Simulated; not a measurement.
C3H5FO, SMILES `FC1COC1`, charge 0, multiplicity 1.

Give a relaxed structure at PBE0-D4/def2-TZVP (the Gaussian-basis code of the program). (Estimate.)

The program gave:
```xyz
10

F    -0.798    0.860    1.499
C    -0.005    0.016    0.765
C     0.784    0.663   -0.367
O     0.242   -0.273   -1.311
C    -0.706   -0.755   -0.347
H     0.579   -0.588    1.462
H     0.460    1.690   -0.566
H     1.875    0.616   -0.317
H    -1.719   -0.383   -0.536
H    -0.713   -1.846   -0.282
```
Point group Cs.
This is one stationary point; other conformers may exist.

Wall time of a run on this molecule (10 atoms): PBE0-D4/def2-TZVP relaxation, 18 s. It ran on 4 threads of Arm Neoverse V2. The host was shared with other jobs. The program was a development build.
